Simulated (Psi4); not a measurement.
# CHFO (formyl fluoride): MP2/pcseg-1 (density fitting, density fitting for correlation, sweep point 2)

Aim: the energy change on altering one bond length of CHFO (formyl fluoride) at MP2/pcseg-1 (density fitting, density fitting for correlation, sweep point 2), from 2 runs. 

Program for the calculation: Psi4 1.11.

## 1. The system as given

The species is CHFO (4 atoms), meant as a singlet with charge 0. As SMILES, `O=CF`. The coordinates come from a PBE0-D4/def2-TZVP relaxation.

Bond lengths: O1–C2 1.174 Å, C2–F3 1.336 Å, C2–H4 1.097 Å. Angles: O1–C2–F3 122.9°, O1–C2–H4 127.8°, F3–C2–H4 109.3°.

## 2. The energy at MP2/pcseg-1 (density fitting, density fitting for correlation, sweep point 2)

Input file job.dat:

```
memory 1600 mb

molecule geom {
  0 1
  O     -0.889340     0.201180     0.827740
  C     -0.046400     0.067520     0.021620
  F      0.585200    -1.091810    -0.181820
  H      0.350540     0.823120    -0.667550
  symmetry c1
}

set basis pcseg-1
set puream true
set scf_type df
set num_frozen_docc 3

energy('mp2')
print_variables()
```

Run with:

```sh
psi4 -n 1 job.dat job.out
```

job.out:

```text
[...]
  Running in c1 symmetry.
[...]
  Nuclear repulsion =   67.665503781209736
[...]
  Multiplicity = 1
[...]
  Nalpha       = 12
  Nbeta        = 12
[...]
    Number of basis functions: 47
[...]
   @DF-RHF iter   1:  -212.60252925672401   -6.13881e-01   1.00228e-02 ADIIS/DIIS
[...]
   @DF-RHF iter  12:  -212.69090558241172   -6.53699e-13   4.32112e-09 DIIS
[...]
    Orbital Energies [Eh]
    ---------------------
    Doubly Occupied:
       1A    -26.324296     2A    -20.586520     3A    -11.435759
       4A     -1.684847     5A     -1.461082     6A     -0.920082
       7A     -0.802452     8A     -0.737185     9A     -0.736203
      10A     -0.644503    11A     -0.562045    12A     -0.515970
[...]
  @DF-RHF Final Energy:  -212.69090558241172
   => Energetics <=
    Nuclear Repulsion Energy =             67.6655037812097362
    One-Electron Energy =                -427.8909285128129341
    Two-Electron Energy =                 147.5345191491914818
    Total Energy =                       -212.6909055824117161
[...]
 Multipole Moments:
 ------------------------------------------------------------------------------------
     Multipole            Electronic (a.u.)      Nuclear  (a.u.)        Total (a.u.)
 ------------------------------------------------------------------------------------
 L = 1.  Multiply by 2.5417464519 to convert [e a0] to [Debye]
 Dipole X            :          0.7348526           -0.2277781            0.5070745
 Dipole Y            :         -1.2760603            1.8022228            0.5261625
 Dipole Z            :         -0.2642243           -0.4500990           -0.7143233
 Magnitude           :                                                    1.0218754
[...]
```

Run time: 2.5 s. Hardware: 1 thread of Intel Xeon at 2.70GHz, shared host; peak memory 0.19 GiB.

## 3. The distorted shape

Input file job.in:

```
memory 1600 mb

molecule {
  0 1
  O     -1.087800    -0.176602     1.172308
  C     -0.244860    -0.310262     0.366188
  F      0.386740    -1.469592     0.162748
  H      0.350540     0.823120    -0.667550
  symmetry c1
}

set {
  puream          true
  scf_type        df
  num_frozen_docc 3
}

energy("mp2/pcseg-1")
print_variables()
```

Run with:

```sh
psi4 -i job.in -o job.out -n 1
```

job.out:

```text
[...]
  Running in c1 symmetry.
[...]
  Nuclear repulsion =   65.850666743989862
[...]
  Multiplicity = 1
[...]
  Nalpha       = 12
  Nbeta        = 12
[...]
    Number of basis functions: 47
[...]
   @DF-RHF iter   1:  -212.49809027672924   -7.27620e-01   1.06203e-02 DIIS/ADIIS
[...]
   @DF-RHF iter  12:  -212.59805717010610   -2.98428e-12   7.72464e-09 DIIS
[...]
    Orbital Energies [Eh]
    ---------------------
    Doubly Occupied:
       1A    -26.341532     2A    -20.602501     3A    -11.473366
       4A     -1.695871     5A     -1.472033     6A     -0.892653
       7A     -0.768099     8A     -0.748432     9A     -0.739611
      10A     -0.611337    11A     -0.573929    12A     -0.473727
[...]
  @DF-RHF Final Energy:  -212.59805717010610
   => Energetics <=
    Nuclear Repulsion Energy =             65.8506667439898621
    One-Electron Energy =                -424.1112662731671321
    Two-Electron Energy =                 145.6625423590711819
    Total Energy =                       -212.5980571701061024
[...]
 Multipole Moments:
 ------------------------------------------------------------------------------------
     Multipole            Electronic (a.u.)      Nuclear  (a.u.)        Total (a.u.)
 ------------------------------------------------------------------------------------
 L = 1.  Multiply by 2.5417464519 to convert [e a0] to [Debye]
 Dipole X            :          0.5183145           -0.0417234            0.4765911
 Dipole Y            :         -1.7251994            2.1563905            0.4311910
 Dipole Z            :          0.1257024           -0.7731288           -0.6474263
 Magnitude           :                                                    0.9122640
[...]
```

Wall time 2.6 s (1 thread of Intel Xeon at 2.70GHz, shared host); peak memory 0.19 GiB.

## 4. Outcome

At MP2/pcseg-1 (density fitting, density fitting for correlation, sweep point 2), 3 core orbitals frozen:

| quantity | value |
| --- | --- |
| first shape: total energy | -213.18636 Eh |
| first shape: HOMO energy (Hartree–Fock orbitals) | -14.04 eV |
| first shape: LUMO energy (Hartree–Fock orbitals) | 3.68 eV |
| first shape: HOMO–LUMO gap (Hartree–Fock orbitals) | 17.72 eV |
| first shape: correlation energy (3 core orbitals frozen) | -495.5 mEh |
| distorted shape: total energy | -213.10829 Eh |
| distorted shape: HOMO energy (Hartree–Fock orbitals) | -12.89 eV |
| distorted shape: LUMO energy (Hartree–Fock orbitals) | 1.79 eV |
| distorted shape: HOMO–LUMO gap (Hartree–Fock orbitals) | 14.69 eV |
| distorted shape: correlation energy (3 core orbitals frozen) | -510.2 mEh |
| energy change with the C2–H4 bond stretched from 1.097 to 1.645 Å | 2.125 eV |

With the C2–H4 bond stretched from 1.097 to 1.645 Å the energy rises by 2.12 eV (205 kJ/mol). The first shape isn't relaxed at this level, so the change isn't measured from a minimum.
